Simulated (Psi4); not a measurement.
# HF/3-21G run of C3H3N (SMILES [C-]#[N+]C=C)

Aim: the vertical ionisation energy of C3H3N at HF/3-21G, from 2 runs. 

The calculation is run with Psi4 1.11.

### 1 The molecule

C3H3N: 7 atoms, total charge 0, spin state singlet. As SMILES, `[C-]#[N+]C=C`. The shape is that of a GFN2-xTB optimisation.

Bond lengths: C1–N2 1.167 Å, N2–C3 1.356 Å, C3–C4 1.325 Å, C3–H5 1.083 Å, C4–H6 1.075 Å, C4–H7 1.077 Å. Angles: C1–N2–C3 179.0°, N2–C3–C4 122.6°, N2–C3–H5 114.1°, C4–C3–H5 123.2°, C3–C4–H6 121.1°, C3–C4–H7 121.5°, H6–C4–H7 117.4°.

### 2 The energy at HF/3-21G

File calc.inp:

```
memory 1.6 GB

molecule geom {
  0 1
  C      0.711430    -2.322280     0.468870
  N      0.559960    -1.172370     0.335730
  C      0.404760     0.166800     0.193400
  C     -0.668010     0.706600    -0.367360
  H      1.232800     0.751230     0.575140
  H     -0.765080     1.772300    -0.467880
  H     -1.475860     0.097720    -0.737890
  symmetry c1
}

set basis 3-21G
set puream true
set e_convergence 1e-09
set d_convergence 1e-08
set scf_type pk

e_tot, wfn = energy("scf", return_wfn=True)
oeprop(wfn, "WIBERG_LOWDIN_INDICES", "MAYER_INDICES", "QUADRUPOLE", title="SCF")
```

Launch:

```sh
psi4 -n 1 calc.inp calc.out
```

calc.out:

```text
[...]
  Running in c1 symmetry.
[...]
  Nuclear repulsion =   93.359321315705984
[...]
  Multiplicity = 1
[...]
  Nalpha       = 14
  Nbeta        = 14
[...]
    Number of basis functions: 42
[...]
   @RHF iter   1:  -168.75698047446892   -9.15922e-01   5.28438e-03 ADIIS/DIIS
[...]
   @RHF iter  13:  -168.79104369702432   -1.70530e-13   1.64508e-09 DIIS
[...]
    Orbital Energies [Eh]
    ---------------------
    Doubly Occupied:
       1A    -15.534638     2A    -11.255984     3A    -11.232670
       4A    -11.197305     5A     -1.296670     6A     -1.089834
       7A     -0.909992     8A     -0.741877     9A     -0.668550
      10A     -0.573191    11A     -0.568677    12A     -0.488331
      13A     -0.470611    14A     -0.376432
[...]
  @RHF Final Energy:  -168.79104369702432
   => Energetics <=
    Nuclear Repulsion Energy =             93.3593213157059836
    One-Electron Energy =                -411.4912063533591891
    Two-Electron Energy =                 149.3408413406288844
    Total Energy =                       -168.7910436970243211
[...]
 Multipole Moments:
 ------------------------------------------------------------------------------------
     Multipole            Electronic (a.u.)      Nuclear  (a.u.)        Total (a.u.)
 ------------------------------------------------------------------------------------
 L = 1.  Multiply by 2.5417464519 to convert [e a0] to [Debye]
 Dipole X            :          1.4011127           -1.5932935           -0.1921808
 Dipole Y            :         -2.9638441            4.1117801            1.1479360
 Dipole Z            :          0.8433829           -0.9950862           -0.1517032
 Magnitude           :                                                    1.1737566
 L = 2.  Multiply by 1.3450342976 to convert [e a0^2] to [Debye ang]
 Quadrupole XX       :        -59.5709759           43.1403229          -16.4306530
 Quadrupole XY       :         53.4604149          -52.5615258            0.8988890
[...]
```

Wall time 1.8 s (1 thread of Intel Xeon Platinum 8488C (Sapphire Rapids), shared host); peak memory 0.18 GiB.

### 3 The doublet cation: energy and gradient at UHF/3-21G

File job.inp:

```
memory 1600 mb

molecule {
  1 2
  C      0.711430    -2.322280     0.468870
  N      0.559960    -1.172370     0.335730
  C      0.404760     0.166800     0.193400
  C     -0.668010     0.706600    -0.367360
  H      1.232800     0.751230     0.575140
  H     -0.765080     1.772300    -0.467880
  H     -1.475860     0.097720    -0.737890
  symmetry c1
  no_reorient
  no_com
}

set reference uhf
set puream true
set e_convergence 1e-09
set d_convergence 1e-08
set scf_type pk
set maxiter 200

result, w = gradient("hf/3-21G", return_wfn=True)
oeprop(w, "DIPOLE", "QUADRUPOLE", "MULLIKEN_CHARGES", title="HF")
print_variables()
```

Launch:

```sh
psi4 -i job.inp -o job.out -n 1
```

job.out:

```text
[...]
  Running in c1 symmetry.
[...]
  Nuclear repulsion =   93.359321315705984
[...]
  Multiplicity = 2
[...]
  Nalpha       = 14
  Nbeta        = 13
[...]
    Number of basis functions: 42
[...]
   @UHF iter   1:  -168.30609932008468   -4.65041e-01   8.66868e-03 DIIS/ADIIS
[...]
   @UHF iter  21:  -168.43566357897944   -6.56541e-12   8.20288e-09 DIIS
[...]
   @S^2 Observed:                1.526577246E+00
[...]
    Orbital Energies [Eh]
    ---------------------
    Alpha Occupied:
       1A    -15.877313     2A    -11.636064     3A    -11.480474
       4A    -11.402553     5A     -1.591062     6A     -1.355330
       7A     -1.139345     8A     -0.983215     9A     -0.946276
      10A     -0.879217    11A     -0.868284    12A     -0.798409
      13A     -0.761467    14A     -0.644694
    Alpha Virtual:
      15A     -0.132258    16A     -0.120633    17A      0.034147
      18A      0.109727    19A      0.128315    20A      0.161555
      21A      0.241891    22A      0.316565    23A      0.347434
      24A      0.574456    25A      0.596037    26A      0.599925
[...]
  @UHF Final Energy:  -168.43566357897944
   => Energetics <=
    Nuclear Repulsion Energy =             93.3593213157059836
    One-Electron Energy =                -403.7428961813344586
    Two-Electron Energy =                 141.9479112866490311
    Total Energy =                       -168.4356635789794439
  UHF NO Occupations:
  HONO-2 :   12  A 1.8817196
  HONO-1 :   13  A 1.7484031
[...]
  -Total Gradient:
     Atom            X                  Y                   Z
    ------   -----------------  -----------------  -----------------
       1       -0.000456699083    -0.000517880330    -0.000139729106
       2       -0.000231541439     0.017930955749    -0.001173567122
       3       -0.028862051664    -0.019385408448    -0.013108901225
       4        0.028896689288    -0.004399684187     0.014362193852
       5        0.005094265732     0.006573992197     0.002137312693
       6       -0.002841467437     0.003381802899    -0.001539090238
       7       -0.001599195398    -0.003583777880    -0.000538218854
[...]
 Multipole Moments:
 ------------------------------------------------------------------------------------
     Multipole            Electronic (a.u.)      Nuclear  (a.u.)        Total (a.u.)
 ------------------------------------------------------------------------------------
 L = 1.  Multiply by 2.5417464519 to convert [e a0] to [Debye]
 Dipole X            :         -9.9773985           10.5837135            0.6063151
 Dipole Y            :         25.2122271          -26.9826812           -1.7704542
 Dipole Z            :         -6.2038277            6.5931411            0.3893134
 Magnitude           :                                                    1.9114630
 L = 2.  Multiply by 1.3450342976 to convert [e a0^2] to [Debye ang]
 Quadrupole XX       :        -59.8898459           47.0501946          -12.8396513
 Quadrupole XY       :         58.9763346          -62.5267292           -3.5503946
[...]
  Mulliken Charges: (a.u.)
   Center  Symbol    Alpha    Beta     Spin     Total
       1     C     3.70768  1.49992  2.20776  0.79241
       2     N     3.19612  4.36331 -1.16719 -0.55944
       3     C     3.29530  2.60406  0.69124  0.10063
       4     C     2.78259  3.55985 -0.77725 -0.34244
       5     H     0.27598  0.34611 -0.07013  0.37792
       6     H     0.36514  0.30830  0.05684  0.32657
       7     H     0.37719  0.31845  0.05874  0.30435
   Total alpha = 14.00000, Total beta = 13.00000, Total charge =  1.00000
  Variable Map:
[...]
```

It took 2.3 s on 1 thread of Intel Xeon Platinum 8488C (Sapphire Rapids), shared host; peak memory 0.18 GiB.

### 4 Summary of results

Level: HF/3-21G.

| quantity | value |
| --- | --- |
| singlet C3H3N: total energy | -168.79104 Eh |
| singlet C3H3N: dipole moment | 2.98 D |
| singlet C3H3N: HOMO energy | -10.24 eV |
| singlet C3H3N: LUMO energy | 3.23 eV |
| singlet C3H3N: HOMO–LUMO gap | 13.47 eV |
| doublet cation: total energy | -168.43566 Eh |
| doublet cation: HOMO energy (highest over α and β) | -16.95 eV |
| doublet cation: LUMO energy (lowest over α and β) | -6.78 eV |
| doublet cation: ⟨S²⟩ | 1.527 |
| doublet cation: largest force on an atom | 1.911 eV/Å |
| vertical ionisation energy (to the doublet cation) | 9.670 eV |

**Reading.** Removing an electron at fixed nuclei costs 9.67 eV (223 kcal/mol). The negative HOMO energy of the first species, 10.24 eV, lies 0.57 eV above that difference. ⟨S²⟩ (doublet cation) is 1.53 where a pure doublet has 0.75: the reference is spin-contaminated.
